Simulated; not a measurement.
The gradient vanishes at this geometry of C2H2 (point group D∞h).

```xyz
4

C     -0.5276     0.0590    -0.2754
C      0.5278    -0.0588     0.2753
H     -1.4649     0.1636    -0.7643
H      1.4647    -0.1637     0.7645
```
Charge 0, spin multiplicity 1.

**Question.** Minimum or saddle, according to r2SCANh/def2-TZVP, unrestricted as run?

**Answer.** Minimum. Harmonic wavenumbers (cm⁻¹): 630, 630, 778, 778, 2085, 3442, 3544. No other multiplicity that converged ends lower. At this point <S²> = 0.00.
